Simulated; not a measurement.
The input, for the program:

```yaml
crystal:
  periodic: [false, false, false]
  atoms:
    - {symbol: Si, position_ang: [-0.732529, 0.000000, 1.371978]}
    - {symbol: Ge, position_ang: [0.283760, 0.000000, -0.567879]}
    - {symbol: H, position_ang: [-0.038555, 0.000000, 2.696610]}
basis:
  gaussian: {orbitals: cc-pVDZ}
magnetization: {spin_polarized: true, initial_magnetization: 1}
correlation: {method: ccsdt_q, electrons: outside_noble_gas}
```

```sh
$ dft run in.yaml --threads 1 --pin off --events-out ev --progress --plain --max-ram 8192MiB --backend cpu
```

Log:

```
965 factors; integrals over basis functions are off by at most 1.3e-7 eV
mean field evaluation 1: about -64347.3984 eV, gradient 6.3e0 eV
mean field evaluation 2: about -64347.4018 eV, gradient 6.3e0 eV
mean field evaluation 4: about -64348.0680 eV, gradient 1.8e0 eV
mean field evaluation 8: about -64348.3194 eV, gradient 5.2e-1 eV
mean field evaluation 16: about -64348.5255 eV, gradient 1.9e-3 eV
mean field evaluation 32: about -64348.5255 eV, gradient 1.4e-6 eV
mean field evaluation 64: about -64348.2666 eV, gradient 1.4e-3 eV
mean field evaluation 96: about -64348.5012 eV, gradient 8.4e-2 eV
mean field evaluation 128: about -64348.5005 eV, gradient 9.4e-2 eV
mean field evaluation 160: about -64348.5026 eV, gradient 8.8e-2 eV
...
mean field -64348.52550762 eV, -2364.7646954078 hartree, gradient 6.1e-6 eV, S^2 1.460135; 30 other end points of the search recorded, 0 dependent functions left out
determinant -64348.52550762 eV, -2364.7646954078 hartree, with singles and doubles -64353.19145005 eV, -2364.9361656295 hartree
determinant -64348.50357952 eV, -2364.7638895650 hartree, with singles and doubles -64353.16447922 eV, -2364.9351744697 hartree
determinant -64348.50125851 eV, -2364.7638042696 hartree, with singles and doubles -64353.14195908 eV, -2364.9343468700 hartree
determinant -64348.28405207 eV, -2364.7558220801 hartree, with singles and doubles -64353.22846125 eV, -2364.9375257660 hartree
determinant -64348.27714232 eV, -2364.7555681514 hartree, with singles and doubles -64353.22429919 eV, -2364.9373728130 hartree
determinant -64347.99366728 eV, -2364.7451506357 hartree, with singles and doubles -64352.94392290 eV, -2364.9270691746 hartree
determinant -64347.75045834 eV, -2364.7362128722 hartree, with singles and doubles -64352.02998468 eV, -2364.8934825644 hartree
determinant -64346.97966978 eV, -2364.7078869152 hartree, with singles and doubles -64351.72332469 eV, -2364.8822130177 hartree
determinant -64346.95424161 eV, -2364.7069524469 hartree, with singles and doubles -64351.69270195 eV, -2364.8810876526 hartree
determinant -64346.76128432 eV, -2364.6998613973 hartree, with singles and doubles -64351.06457370 eV, -2364.8580043653 hartree
determinant -64346.70834026 eV, -2364.6979157391 hartree, with singles and doubles -64351.12700600 eV, -2364.8602987101 hartree
determinant -64346.66075591 eV, -2364.6961670464 hartree, with singles and doubles -64350.96120610 eV, -2364.8542056762 hartree
determinant -64346.62333114 eV, -2364.6947917116 hartree, with singles and doubles -64351.26921072 eV, -2364.8655246372 hartree
determinant -64346.50931767 eV, -2364.6906017937 hartree, with singles and doubles -64351.20546057 eV, -2364.8631818621 hartree
determinant -64345.30333874 eV, -2364.6462828857 hartree, with singles and doubles -64349.83493526 eV, -2364.8128159860 hartree
determinant -64345.09319999 eV, -2364.6385604290 hartree, with singles and doubles -64350.58728936 eV, -2364.8404644894 hartree
determinant -64348.52550762 eV, -2364.7646954078 hartree, with singles and doubles -64353.20893863 eV, -2364.9368083228 hartree
determinant -64348.50357952 eV, -2364.7638895650 hartree, with singles and doubles -64353.19465280 eV, -2364.9362833284 hartree
determinant -64348.50125851 eV, -2364.7638042696 hartree, with singles and doubles -64353.18168507 eV, -2364.9358067730 hartree
determinant -64348.28405207 eV, -2364.7558220801 hartree, with singles and doubles -64353.23651032 eV, -2364.9378215638 hartree
determinant -64348.27714232 eV, -2364.7555681514 hartree, with singles and doubles -64353.22595515 eV, -2364.9374336684 hartree
determinant -64347.99366728 eV, -2364.7451506357 hartree, with singles and doubles -64353.02556584 eV, -2364.9300694972 hartree
19 core orbitals not correlated: weight in the atoms' cores, before any rotation towards them, 1.000 or more for the frozen orbitals, at most 0.000 for the correlated occupied ones
reference -64348.27714234 eV, -2364.7555681521 hartree; 5, 4 occupied and 26, 27 virtual orbitals, 965 factors
second order -4.01409487 eV of doubles, -0.00000000 eV of singles
...
cycle  15  -5.24819457 eV  change    1.7e-4 eV  update   1.1e-4
cycle  16  -5.24821210 eV  change   -1.8e-5 eV  update   5.8e-5
cycle  17  -5.24822882 eV  change   -1.7e-5 eV  update   3.7e-5
cycle  18  -5.24823493 eV  change   -6.1e-6 eV  update   2.0e-5
cycle  19  -5.24822594 eV  change    9.0e-6 eV  update   1.2e-5
cycle  20  -5.24821841 eV  change    7.5e-6 eV  update   6.3e-6
cycle  21  -5.24821606 eV  change    2.3e-6 eV  update   3.6e-6
cycle  22  -5.24821734 eV  change   -1.3e-6 eV  update   2.1e-6
cycle  23  -5.24821888 eV  change   -1.5e-6 eV  update   1.2e-6
cycle  24  -5.24821940 eV  change   -5.1e-7 eV  update   8.0e-7
perturbative correction -0.02493505 eV, -0.0009163461 hartree
Total energy: -64353.55029678 eV, -2364.9493530036 hartree
```

The determinant lies 0.25 eV above the lowest one of its kind in the log. The T1 diagnostic is 0.046.

Ran on 1 thread of AMD EPYC 7R13, shared host: 70 s wall, 0.26 GiB peak host memory.
